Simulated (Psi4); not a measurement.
# SiH3 (silyl radical): UMP2/3-21G (density fitting, density fitting for correlation, sweep point 2)

What is the vertical doublet–quartet gap of SiH3 (silyl radical) at UMP2/3-21G (density fitting, density fitting for correlation, sweep point 2)? 

The results are computed with Psi4 1.11.

### Step 1. The structure to begin with

SiH3 has 4 atoms, charge 0, and is taken as a doublet. SMILES: `[SiH3]`. The coordinates come from a PBE0-D4/def2-TZVP relaxation.

Bond lengths: Si1–H2 1.486 Å, Si1–H3 1.486 Å, Si1–H4 1.486 Å. Angles: H2–Si1–H3 111.2°, H2–Si1–H4 111.2°, H3–Si1–H4 111.2°.

### Step 2. A single-point energy at UMP2/3-21G (density fitting, density fitting for correlation, sweep point 2)

h3si.dat

```
memory 1600 MB

molecule molecule1 {
  0 2
  Si     0.55516374    -0.05083363    -0.30997178
  H      1.05664036     1.25723479     2.12386319
  H     -0.42337424    -2.64873462     0.11362923
  H     -1.18842986     1.44233346    -1.92750175
  units bohr
  symmetry c1
}

set globals {
  reference       uhf
  puream          true
  scf_type        df
  num_frozen_docc 5
  maxiter         100
}

energy('mp2/3-21G')
```

The run is started by

```
psi4 h3si.dat h3si.out -n 1
```

h3si.out:

```text
[...]
  Running in c1 symmetry.
[...]
  Nuclear repulsion =   15.603296027937279
[...]
  Multiplicity = 2
[...]
  Nalpha       = 9
  Nbeta        = 8
[...]
    Number of basis functions: 19
[...]
   @DF-UHF iter   1:  -289.07310389624803   -5.43788e-01   3.82959e-03 DIIS/ADIIS
[...]
   @DF-UHF iter  11:  -289.08048165788756    5.68434e-14   1.50527e-09 DIIS
[...]
   @S^2 Observed:                7.550592406E-01
[...]
    Orbital Energies [Eh]
    ---------------------
    Alpha Occupied:
       1A    -68.295798     2A     -6.111235     3A     -4.212659
       4A     -4.204290     5A     -4.204290     6A     -0.741155
       7A     -0.489201     8A     -0.489199     9A     -0.334889
    Alpha Virtual:
      10A      0.179116    11A      0.179118    12A      0.243715
      13A      0.412081    14A      0.477059    15A      0.477059
      16A      0.479510    17A      1.292621    18A      1.345874
      19A      1.345875
    Beta Occupied:
[...]
  @DF-UHF Final Energy:  -289.08048165788756
   => Energetics <=
    Nuclear Repulsion Energy =             15.6032960279372794
    One-Electron Energy =                -431.6556792803584699
    Two-Electron Energy =                 126.9719015945336196
    Total Energy =                       -289.0804816578875602
  UHF NO Occupations:
  HONO-2 :    7  A 1.9993259
  HONO-1 :    8  A 1.9988183
[...]
 Multipole Moments:
 ------------------------------------------------------------------------------------
     Multipole            Electronic (a.u.)      Nuclear  (a.u.)        Total (a.u.)
 ------------------------------------------------------------------------------------
 L = 1.  Multiply by 2.5417464519 to convert [e a0] to [Debye]
 Dipole X            :          1.1090532           -0.9933632            0.1156900
 Dipole Y            :         -0.1015528            0.0909574           -0.0105954
 Dipole Z            :         -0.6192488            0.5546458           -0.0646030
 Magnitude           :                                                    0.1329285
[...]
```

Wall time 1.4 s (1 thread of Intel Xeon 6975P-C (Granite Rapids), shared host); peak memory 0.18 GiB.

### Step 3. The quartet

calc.inp

```
memory 1600 MB

molecule {
  0 4
  Si     0.55516374    -0.05083363    -0.30997178
  H      1.05664036     1.25723479     2.12386319
  H     -0.42337424    -2.64873462     0.11362923
  H     -1.18842986     1.44233346    -1.92750175
  units bohr
  symmetry c1
}

set {
  basis           3-21G
  reference       uhf
  puream          true
  scf_type        df
  num_frozen_docc 5
  maxiter         100
}

E, wfn = energy('mp2', return_wfn=True)
print_variables()
```

The run is started by

```
psi4 calc.inp calc.out -n 1
```

calc.out:

```text
[...]
  Running in c1 symmetry.
[...]
  Nuclear repulsion =   15.603296027937279
[...]
  Multiplicity = 4
[...]
  Nalpha       = 10
  Nbeta        = 7
[...]
    Number of basis functions: 19
[...]
   @DF-UHF iter   1:  -288.71027933080171   -1.80964e-01   7.27898e-03 ADIIS/DIIS
[...]
   @DF-UHF iter  19:  -288.75598805621865   -1.08002e-12   3.26557e-09 DIIS
[...]
   @S^2 Observed:                3.755136237E+00
[...]
    Orbital Energies [Eh]
    ---------------------
    Alpha Occupied:
       1A    -68.308368     2A     -6.129046     3A     -4.231169
       4A     -4.225289     5A     -4.217316     6A     -0.839556
       7A     -0.631015     8A     -0.511558     9A     -0.366928
      10A     -0.135367
    Alpha Virtual:
      11A      0.151292    12A      0.196648    13A      0.372882
      14A      0.436660    15A      0.456965    16A      0.463901
      17A      1.137497    18A      1.293317    19A      1.323008
    Beta Occupied:
[...]
  @DF-UHF Final Energy:  -288.75598805621865
   => Energetics <=
    Nuclear Repulsion Energy =             15.6032960279372794
    One-Electron Energy =                -430.9985047484750567
    Two-Electron Energy =                 126.6392206643191400
    Total Energy =                       -288.7559880562185981
  UHF NO Occupations:
  HONO-2 :    8  A 1.0000000
  HONO-1 :    9  A 1.0000000
[...]
 Multipole Moments:
 ------------------------------------------------------------------------------------
     Multipole            Electronic (a.u.)      Nuclear  (a.u.)        Total (a.u.)
 ------------------------------------------------------------------------------------
 L = 1.  Multiply by 2.5417464519 to convert [e a0] to [Debye]
 Dipole X            :          1.0964865           -0.9933632            0.1031233
 Dipole Y            :          0.2315529            0.0909574            0.3225103
 Dipole Z            :          0.0531463            0.5546458            0.6077921
 Magnitude           :                                                    0.6957432
[...]
```

Wall time 1.3 s (1 thread of Intel Xeon 6975P-C (Granite Rapids), shared host); peak memory 0.18 GiB.

### Step 4. Summary of results

At UMP2/3-21G (density fitting, density fitting for correlation, sweep point 2), 5 core orbitals frozen:

| quantity | value |
| --- | --- |
| doublet: total energy | -289.13047 Eh |
| doublet: HOMO energy (Hartree–Fock orbitals) (highest over α and β) | -9.11 eV |
| doublet: LUMO energy (Hartree–Fock orbitals) (lowest over α and β) | 1.08 eV |
| doublet: correlation energy (5 core orbitals frozen) | -50.0 mEh |
| doublet: ⟨S²⟩ of the reference determinant | 0.755 |
| quartet: total energy | -288.79689 Eh |
| quartet: HOMO energy (Hartree–Fock orbitals) (highest over α and β) | -3.68 eV |
| quartet: LUMO energy (Hartree–Fock orbitals) (lowest over α and β) | -2.82 eV |
| quartet: correlation energy (5 core orbitals frozen) | -40.9 mEh |
| quartet: ⟨S²⟩ of the reference determinant | 3.755 |
| vertical energy of the quartet above the doublet | 9.077 eV |

At this shape the quartet lies 9.08 eV (209 kcal/mol) above the doublet.
